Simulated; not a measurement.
Born–Oppenheimer molecular dynamics of CH₈OSi (11 atoms, charge 0, multiplicity 1). It starts at the highest image of a converged band. Of that band: The profile has 2 maxima (images 1, 4) with wells between them (image 2): this band takes more than one step, which may be the mechanism or a detour left from its start path. Neighbouring images differ by up to 3.8 eV, so the band resolves the path poorly. A vibrational analysis at the climbing image gives one clearly imaginary mode, 1364i cm⁻¹: a first-order saddle point.

Theory: RHF/def2-SVP.

| Property | Result |
| --- | --- |
| ensemble | NVE (velocity Verlet) |
| time step | 0.5 fs |
| steps asked | 200 |
| starting velocities drawn for | 300 K |
| seed | 7039 |

First frame:

```xyz
11
Properties=species:S:1:pos:R:3
Si -0.308 0.071 -0.085
C -0.004 0.256 2.233
H -0.593 0.756 3.015
H 0.392 -0.672 2.660
H 0.845 0.917 2.049
H 0.809 -0.888 0.032
H 0.018 1.496 -0.241
H -0.864 -0.305 -1.432
O -1.963 -0.208 0.680
H -2.509 -0.965 0.499
H -1.387 -0.105 1.582
```

Task: What does the run give?

Result: All steps were run.

- steps done: 200
- time covered: 100 fs
- mean temperature over the second half: 3063 K
- spread of the potential energy over the second half: 11.5 meV per atom
- mean potential energy of the second half above the start: -292.3 meV per atom

The conserved energy stayed within 0.63 meV per atom of its start (net change 0.36 meV per atom), so the integration is sound. The kinetic energy rose, since the run started high on the potential surface and went downhill. It ends in pieces (CH4 + H4OSi), so much of that is their flight and rotation, not heat. A run of 0.1 ps of so small a system gives no equilibrium averages. The orbitals stay closed-shell, which can raise the energy where a bond breaks towards radicals; this wasn't checked here.

Task: What happens to the structure?

Result: Between its relaxed ends the band would form Si1–O9, C2–H11 and break Si1–C2, O9–H11. These pairs go: Si1–O9 1.84 → 1.69 Å, C2–H11 1.57 → 1.19 Å, Si1–C2 2.34 → 7.34 Å, O9–H11 1.07 → 8.35 Å. In the last frame they stand as after the step (other bonds may differ from the relaxed reactants and products). It ends as CH4 + H4OSi. Pairs count as bonded within 1.25 times the sum of covalent radii (0.12 Å more for H–H). This is one draw of velocities; another would differ in detail.

Task: How do temperature and energy run in time?

Result: 
```
time (fs)  T (K)  potential energy less start (eV)  conserved less start (meV/atom)
        0    300                             0.000                             0.00
        5    204                             0.112                             0.09
       10    319                            -0.020                             0.16
       15    653                            -0.409                             0.19
       20   1301                            -1.163                             0.07
       25   2342                            -2.382                            -0.54
       30   2692                            -2.784                            -0.12
       35   2857                            -2.979                            -0.42
       40   3085                            -3.240                            -0.06
       45   3189                            -3.364                            -0.26
       50   2977                            -3.114                             0.09
       55   2963                            -3.099                            -0.02
       60   3008                            -3.150                             0.06
       65   3039                            -3.184                             0.21
       70   2975                            -3.110                             0.17
       75   2881                            -2.999                             0.37
       80   3018                            -3.160                             0.17
       85   2975                            -3.109                             0.32
       90   2922                            -3.047                             0.32
       95   2865                            -2.981                             0.27
      100   2970                            -3.103                             0.36
```

Time of the run: 2.2 min on 1 thread of Intel(R) Xeon(R) 6975P-C (Granite Rapids) (shared host), peak memory 0.18 GiB.
